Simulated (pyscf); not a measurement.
`[GaH2][SeH]` + `[H][H]` → `[GaH2][SeH]` + `[H][H]` (four-centre exchange; singlet surface; Ga–H, H–H broken, Ga–H, H–H formed). Optimised with ωB97X-D3(BJ)/def2-SVP in PySCF. Energies in kcal/mol from the separated reactants.

```json
[
 {"level": "ωB97X-D3(BJ)/def2-TZVP", "barrier": "34.3", "reaction energy": "0.0"},
 {"level": "PBE/def2-TZVP", "barrier": "29.3", "reaction energy": "0.0"},
 {"level": "r²SCAN/def2-TZVP", "barrier": "29.9", "reaction energy": "0.0"},
 {"level": "B3LYP-D3(BJ)/def2-TZVP", "barrier": "?", "reaction energy": "0.0"},
 {"level": "PBE0-D3(BJ)/def2-TZVP", "barrier": "30.3", "reaction energy": "0.0"},
 {"level": "M06-2X/def2-TZVP", "barrier": "?", "reaction energy": "0.0"}
]
```

Task: Fill in the missing entries.

Result: 
- B3LYP-D3(BJ)/def2-TZVP, barrier: 34.2
- M06-2X/def2-TZVP, barrier: 35.3

The functionals in the table span 6.0 kcal/mol in this barrier, from PBE to M06-2X. At the saddle there is also a short Ga–H contact that neither side keeps. The same reactants have a lower exit, to H₂Se + GaH₃ (barrier +28.9 kcal/mol at ωB97M-D3(BJ)/def2-TZVP, against +34.6 kcal/mol here). This is the saddle that the search found; another between the same sides may lie lower. Elements up to Kr have no core potential and no relativistic terms here.
